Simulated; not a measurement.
The gradient vanishes at this geometry of CH4O (charge +1), reached from a start meant as [methanol]+.

```xyz
6

C      0.2955    -0.2513     0.0000
O     -0.9464    -0.6852     0.0000
H      0.9909     0.8337     0.0000
H      1.1855    -0.8822     0.0000
H      0.1579     1.0226     0.0000
H     -1.6833    -0.0377     0.0000
```
Charge +1, spin multiplicity 2.

A frequency calculation with PBE/def2-TZVP, unrestricted follows. What does it show?

Saddle of order 3, 1639i, 790i, 218i cm⁻¹. Harmonic wavenumbers (cm⁻¹): 1639i, 790i, 218i, 767, 1057, 1187, 1340, 1425, 1775, 3153, 3292, 3619. The lowest imaginary mode moves mainly H3, H5. Stepping along it and relaxing lowers the energy by 57.5 kcal/mol: it rearranges (the H3–H5 contact is lost and the stretched C1–H3 and C1–H5 bonds both shorten, giving the methanol cation), and the point group is then Cs (minimum). Another start of this set ends 1.08 kcal/mol lower than the final point (same bonds; that end against this one: another conformation, H–C–O–H torsions 0/132° against 51/180°; Cs). At the final point <S²> = 0.75. The saddle is planar; the large drop comes as the carbon goes from planar to roughly tetrahedral.
